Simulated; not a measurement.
**How the cohesive energy of HfO₂ (P2₁/c, No. 14) moves with the method**

No measured value is used here.

| level (code) | value (eV/atom) | cell (Å³/atom) |
|---|---|---|
| LDA | 8.92 | 11.12 |
| BLYP | 7.33 | 12.16 |
| PBEsol | 8.18 | 11.42 |
| PBE-D4 | 7.86 | 11.65 |
| rVV10 | 7.87 | 11.95 |
| r²SCAN | 7.82 | 11.53 |
| HSE06 | 7.49 | 11.56 |

Free atoms are spin-polarised, in the lowest state found; at levels without +SOC their spin–orbit coupling is left out.  Density-functional levels without +SOC have no spin–orbit coupling, which shifts binding energies of heavy elements. The relaxations kept the monoclinic symmetry, that of HfO₂'s stable phase at ambient conditions. HSE06: the free atom's electronic state is in doubt. Each level is taken at its own relaxed cell. Cutoffs and k meshes differ between the levels. The program's density-functional and Hartree–Fock values are scalar-relativistic unless marked +SOC, with PAW data made under PBE.

The program is a quantum-chemistry and plane-wave code.
